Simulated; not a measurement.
The input, for the program:

```yaml
crystal:
  periodic: [false, false, false]
  atoms:
    - {symbol: Si, position_ang: [-0.980276, 0.000000, 0.000000]}
    - {symbol: H, position_ang: [-1.475147, 1.399708, 0.000000]}
    - {symbol: H, position_ang: [-1.475147, -0.699854, 1.212183]}
    - {symbol: H, position_ang: [-1.475147, -0.699854, -1.212183]}
    - {symbol: H, position_ang: [0.796724, 0.000000, 0.000000]}
    - {symbol: N, position_ang: [2.226724, 0.000000, 0.000000]}
basis:
  gaussian: {orbitals: "6-31G*"}
magnetization: {spin_polarized: true, initial_magnetization: 3}
hamiltonian: {xc: hf}
output: {forces: true, orbitals: {seedname: orbitals}}
```

```sh
$ dft run in.yaml --threads 1 --pin off --events-out ev --progress --plain --max-ram 2393MiB
```

Log:

```
428 factors; integrals over basis functions are off by at most 1.1e-3 eV
mean field evaluation 1: about -9401.6491 eV, gradient 9.7e0 eV
mean field evaluation 2: about -9401.6750 eV, gradient 9.8e0 eV
mean field evaluation 4: about -9402.9477 eV, gradient 1.6e0 eV
mean field evaluation 8: about -9403.0026 eV, gradient 1.6e-1 eV
mean field evaluation 16: about -9403.0035 eV, gradient 1.2e-5 eV
mean field -9403.00353932 eV, -345.5540064851 hartree, gradient 1.2e-5 eV, S^2 3.800263; 0 other end points of the search recorded, 0 dependent functions left out
the calculation of the forces begins
reference -9403.00353932 eV, -345.5540064851 hartree; 14, 11 occupied and 28, 31 virtual orbitals, 428 factors
Total energy: -9403.00353932 eV, -345.5540064851 hartree
Atom 0 at    -0.980276     0.000000     0.000000 Å, force     1.335729    -0.000004    -0.000000 eV/Å
Atom 1 at    -1.475147     1.399708     0.000000 Å, force     0.092148    -0.167526     0.000000 eV/Å
Atom 2 at    -1.475147    -0.699854     1.212183 Å, force     0.092149     0.083765    -0.145087 eV/Å
Atom 3 at    -1.475147    -0.699854    -1.212183 Å, force     0.092149     0.083765     0.145087 eV/Å
Atom 4 at     0.796724     0.000000     0.000000 Å, force    -3.135268    -0.000000    -0.000000 eV/Å
Atom 5 at     2.226724     0.000000     0.000000 Å, force     1.523093     0.000000    -0.000000 eV/Å
Dipole moment:    -0.095894     0.000000    -0.000000 e Å
```

Forces (eV/Å):
```
Si   1.336  0.000  0.000
H    0.092 -0.168  0.000
H    0.092  0.084 -0.145
H    0.092  0.084  0.145
H   -3.135  0.000  0.000
N    1.523  0.000  0.000
```

Ran on 1 thread of INTEL XEON PLATINUM 8581C, shared host: 0.33 s wall, 0.18 GiB peak host memory.

Hardware used: one thread of Intel Xeon Platinum 8581C. The machine was shared with other jobs. The program was a development build.
